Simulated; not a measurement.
PBE against CCSD(T) for BeH. Each level is taken at its own relaxed geometries (where no basis is named, def2-TZVP; no orbitals frozen; DFT functionals carry a dispersion term only where D3 is named; B3LYP without a tag has the VWN-RPA local term).

The structure compared is the lowest at CCSD(T) among those that both levels reach and that pass the checks made (modes over 15 cm⁻¹, clear bonding, no singlet with degenerate open orbitals and, where defined, T1 under 0.022 for singlets or 0.03 for open shells and <S²> within 0.1 of the pure value). Its geometry at CCSD(T):

```xyz
2

Be     0.4776     0.0904    -0.4692
H     -0.4776    -0.0904     0.4692
```
Charge 0, spin multiplicity 2.

| quantity | B3LYP/6-31G* | HF/6-31G* | PBE | r2SCAN | B3LYP (VWN5) | PBE0 | CCSD(T) |
|---|---|---|---|---|---|---|---|
| mean Be–H bond of the doublet (Å) | 1.350 | 1.348 | … | 1.357 | 1.348 | 1.356 | 1.351 |
| highest mode of the doublet (cm⁻¹) | 2068 | 2151 | … | 2009 | 2031 | 2022 | 2030 |

Task: Estimate the withheld PBE values from the levels shown.

Result: 
- mean Be–H bond of the doublet (Å), PBE: 1.363
- highest mode of the doublet (cm⁻¹), PBE: 1973

PBE − CCSD(T): mean Be–H bond of the doublet (Å) +0.012; highest mode of the doublet (cm⁻¹) -57.

Open shells are unrestricted. CCSD(T) started from a stationary point reached with PBE0/def2-TZVP. Multiplicity 4 is left out (a loose contact at CCSD(T)). The multiplicity alone is fixed; the levels may sit in different spatial states. 

CCSD(T) is a level with limits of its own, so these are differences from it and not errors. Differences are taken before rounding.
Like structures have the same bonds, angles within 12° and torsions within 30°; open shells and d-metal species must also agree within 0.045 Å and 12 % in the top mode, and such a diatomic may not be both longer by over 0.015 Å and stiffer by over 3 % at one level, to screen out the grossest mismatches of electronic state.
Bonds are judged by distance (1.2 times the sum of covalent radii, 1.32 for bridging hydrogen, 1.5 where pieces are held stiffly; atoms across a flat four-ring of two O, N, S or halogen bridges, and doubly bridged s-block atoms, are not joined).
